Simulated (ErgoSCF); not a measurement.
# HF/def2-SVPD run of C2H6S (ethanethiol)

What is the vertical electron affinity of C2H6S (ethanethiol) at HF/def2-SVPD? 

The results are computed with ErgoSCF 3.8.

1 further run of the same task is left out (it didn't finish).

## (1) The structure to begin with

C2H6S has 9 atoms, charge 0, and is taken as a singlet. SMILES: `CCS`. The shape is that of a PBE0-D4/def2-TZVP optimisation. This is one conformer, not always the lowest.

Bond lengths: C1–C2 1.514 Å, C2–S3 1.813 Å, C1–H4 1.091 Å, C1–H5 1.094 Å, C1–H6 1.093 Å, C2–H7 1.093 Å, C2–H8 1.092 Å, S3–H9 1.343 Å. Some angles: C1–C2–S3 114.1°, C1–C2–H7 110.8°, C1–C2–H8 111.5°, S3–C2–H7 104.0°, S3–C2–H8 109.1°, C2–C1–H4 111.0°, C2–C1–H5 110.6°, C2–C1–H6 111.0°, C2–S3–H9 96.8°, H7–C2–H8 106.9°.

## (2) A single-point energy at HF/def2-SVPD

molecule.xyz

```xyz
9

C     -0.681060     0.352580    -0.582130
C      0.639520    -0.221900    -0.114960
S      0.539160    -1.132170     1.449440
H     -1.434960    -0.430450    -0.679020
H     -0.564240     0.844440    -1.552390
H     -1.058220     1.094540     0.125580
H      1.015160    -0.960450    -0.827390
H      1.403980     0.552440    -0.028340
H      0.140660    -0.099050     2.209210
```

job.ego

```
set_nthreads(1)
molecule "molecule.xyz"
tmpdir = "."
scf.max_number_of_iterations = 120
basis = "def2-SVPD"
scf.output_mulliken_pop = 1
scf.use_diagonalization = 1
run "HF"
```

The basis set def2-SVPD is read from a file made from the Basis Set Exchange's data (not shown).

Started as:

```bash
ergo job.ego
```

Standard output:

```text
[...]
INSC SCF_general constructor, number of basis functions: 115
[...]
INSC Energy   1 =       -137.70362569766
[...]
INDE E_LUMO =          0.09087629461
[...]
INSC Energy  18 =       -476.58518988557  ( diff     -0.000000000000227 )
[...]
RESC CONVERGED after  18 iterations.
RESC FINAL ENERGY:       -476.58518988557
[...]
INSC SCF: dipole_moment_x [atomic units] =      -0.08900635
INSC SCF: dipole_moment_y [atomic units] =       0.57571851
INSC SCF: dipole_moment_z [atomic units] =      -0.42174263
[...]
```

Run time: 2.6 min. Hardware: 1 thread of Arm Neoverse N1, shared host; peak memory 0.32 GiB.

## (3) The doublet anion

input.xyz

```xyz
9
C2H6S
C     -0.681060     0.352580    -0.582130
C      0.639520    -0.221900    -0.114960
S      0.539160    -1.132170     1.449440
H     -1.434960    -0.430450    -0.679020
H     -0.564240     0.844440    -1.552390
H     -1.058220     1.094540     0.125580
H      1.015160    -0.960450    -0.827390
H      1.403980     0.552440    -0.028340
H      0.140660    -0.099050     2.209210
```

ergo.in

```
set_nthreads(1)
molecule "input.xyz"
charge = -1
scf.use_diagonalization = 1
spin_polarization = 1
tmpdir = "."
scf.output_mulliken_pop = 1
scf.max_number_of_iterations = 120
basis = "def2-SVPD"
run "HF"
```

The basis set def2-SVPD is read from a file made from the Basis Set Exchange's data (not shown).

Started as:

```bash
ergo < ergo.in
```

Standard output:

```text
[...]
INSC SCF_general constructor, number of basis functions: 115
[...]
INSC Energy   1 =       -140.45074796309
[...]
INDE E_LUMO =          0.22048509828
[...]
INSC Energy  28 =       -476.49985158108  ( diff     -0.000000000018304 )
[...]
RESC CONVERGED after  28 iterations.
RESC FINAL ENERGY:       -476.49985158108
RESC FINAL <S2> =          0.75140704085
[...]
INSC SCF: dipole_moment_x [atomic units] =      -0.46949648
INSC SCF: dipole_moment_y [atomic units] =       0.30932014
INSC SCF: dipole_moment_z [atomic units] =      -4.48419262
[...]
```

Run time: 6.6 min. Hardware: 1 thread of Arm Neoverse N1, shared host; peak memory 0.36 GiB.

## (4) Results

Level: HF/def2-SVPD.

| quantity | value |
| --- | --- |
| singlet C2H6S: total energy | -476.58519 Eh |
| singlet C2H6S: dipole moment | 1.83 D |
| doublet anion: total energy | -476.49985 Eh |
| doublet anion: ⟨S²⟩ | 0.751 |
| vertical electron affinity (to the doublet anion) | -2.322 eV |

**Reading.** The anion lies 2.32 eV (224 kJ/mol) above the neutral: the electron isn't bound at this level, and such a value depends on the basis. Hartree–Fock misses the correlation that binds many anions.
